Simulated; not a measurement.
Zn₃P₂ (P4₂/nmc, No. 137), treated with PBE (plane waves, PAW).

Settings: plane-wave cutoff 500 eV, scalar-relativistic PAW data made under PBE.

Computed at the level's own relaxed cell.

Q: Estimate the volume per atom, lattice parameter a and lattice parameter c that the calculation returns.

A: 
volume per atom: 18.84 Å³/atom
lattice parameter a: 8.112 Å
lattice parameter c: 11.449 Å

Note: the relaxation could not lower the start's symmetry, so the cell can be a saddle point above a distorted one.
